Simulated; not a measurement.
# BHO (singlet): inputs that go wrong at scale of all distances = 1.520

2 inputs are run for BHO (singlet) as typed; the log has to tell whether the result can be used and what must change.

Computed with an electronic-structure code, Gaussian basis. Level: the settings change from run to run.

12 further runs of the same task are left out: 10 that didn't finish, 2 set aside as unsound or not needed.

## 1. What is computed

The geometry derives from a PBE0/def2-TZVP stationary point (not a proven minimum). All distances are scaled together.

3 atoms, charge 0, spin multiplicity 1.

Atoms are counted from 1 here; the program's logs count them from 0.

No contacts short enough for the rule that draws bonds.

## 2. Attempt 1

File in.yaml:

```yaml
crystal:
  periodic: [false, false, false]
  atoms:
    - {symbol: B, position_ang: [0.000000, 0.000000, 1.771498]}
    - {symbol: O, position_ang: [0.000000, 0.000000, -0.162050]}
    - {symbol: H, position_ang: [0.000000, 0.000000, -1.609447]}
basis:
  gaussian: {orbitals: STO-3G}
hamiltonian: {xc: r2scan}
correlation: {method: fic_mrcisd_q, electrons: outside_noble_gas, active_space: {window: {electrons: 2, orbitals: 2}}}
accuracy: high
```

On the command line:

```console
dft run in.yaml --threads 1 --pin off --events-out ev --progress --plain --max-ram 2393MiB
```

Log:

```text
Error: invalid value for `correlation.active_space`: it starts from restricted Hartree–Fock orbitals; set hamiltonian.xc: hf without magnetization.spin_polarized
```

It took 0.03 s on 1 thread of Arm Neoverse V1, shared host.

Diagnosis: The run was refused. An active space is asked on a functional's orbitals. Cure: start from Hartree-Fock.

## 3. Attempt 2

File in.yaml:

```yaml
crystal:
  periodic: [false, false, false]
  atoms:
    - {symbol: B, position_ang: [0.000000, 0.000000, 1.771498]}
    - {symbol: O, position_ang: [0.000000, 0.000000, -0.162050]}
    - {symbol: H, position_ang: [0.000000, 0.000000, -1.609447]}
basis:
  gaussian: {orbitals: 6-31G}
correlation: {active_space: {window: {electrons: 2, orbitals: 2}}}
scf: {lower_state_search: full}
magnetization: {spin_polarized: true, initial_magnetization: 0}
```

Same command.

Log:

```text
Error: invalid value for `correlation.active_space`: it starts from restricted Hartree–Fock orbitals; set hamiltonian.xc: hf without magnetization.spin_polarized
```

It took 0.03 s on 1 thread of Arm Neoverse V1, shared host.

Diagnosis: The run was refused. An active space is asked on unrestricted orbitals. Fix: drop spin_polarized: true.

## 4. Summary

| attempt | level | ended | cause | time |
| --- | --- | --- | --- | --- |
| 1 | MRCISD+Q(2,2)/STO-3G | refused | an active space is asked on a functional's orbitals | 0.03 s |
| 2 | CASSCF(2,2)/6-31G | refused | an active space is asked on unrestricted orbitals | 0.03 s |

2 refused.
